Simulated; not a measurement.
Band gap (eV) of solids drawn from the class of oxides, at two levels: PBE (plane waves, PAW), and Hartree–Fock (plane waves, PAW).

```csv
solid,PBE,Hartree–Fock
anatase TiO2 (metastable phase),2.12,12.74
antiferromagnetic (type II) rock-salt NiO,0.94,14.27
rutile TiO2,1.90,12.50
rock-salt CaO,3.66,13.97
"HfSiO4 (I4₁/amd, No. 141, 12 atoms in the cell; start COD 9000852)",5.45,?
rutile SnO2,1.26,12.24
```

### Question
Estimate the withheld Hartree–Fock value from the other rows.

### Answer
One way: carry over the typical difference. The differences Hartree–Fock − PBE of the other rows, in order: 10.31, 10.60, 10.62, 10.98, 13.33; median 10.62. HfSiO4 (I4₁/amd, No. 141, 12 atoms in the cell; start COD 9000852): 5.45 + (10.62) = 16.07 eV; the run gives 16.58 eV. The differences spread from 10.31 to 13.33.

Of 6 rows, Hartree–Fock is the larger in 6 and the smaller in 0.

Database compounds that came out metallic weren't drawn.

The program's runs of these crystals have no spin polarisation, but for antiferromagnetic (type II) rock-salt NiO.

Density-functional runs with spin start from opposed moments for antiferromagnetic (type II) rock-salt NiO.

Density-functional gaps are differences of (generalised) Kohn–Sham levels.

Levels without +SOC have no spin–orbit coupling; where heavier elements are present it shifts gaps, mostly down, and can invert bands. Cells: PBE at the measured cell for 5 of them, at the measured cell (atoms relaxed with PBEsol) for 1 of them; Hartree–Fock at the measured cell for 5 of them, at the measured cell (atoms relaxed with PBEsol) for 1 of them. The program's density-functional and Hartree–Fock values are scalar-relativistic unless marked +SOC, with PAW data made under PBE.
